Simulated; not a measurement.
Rock-salt MgSe: TO phonon frequency at X by level of theory

No measured value is used here.

```tsv
level (code)	value (cm⁻¹)	cell (Å³/atom)
LDA	211	19.59
PBE	(withheld)	20.89
r²SCAN	196	20.48
B3LYP (VWN-RPA form)	168	21.09
LC-ωPBE	206	19.95
PBE0	196	20.42
r²SCAN0	200	20.26
Hartree–Fock	(withheld)	21.63
```

Question: Some entries are withheld; supply them.

Answer: 
- PBE, value (cm⁻¹): 187
- Hartree–Fock, value (cm⁻¹): 156

Each level is taken at its own relaxed cell. Cutoffs and k meshes differ between the levels. The program's density-functional and Hartree–Fock values are scalar-relativistic unless marked +SOC, with PAW data made under PBE.
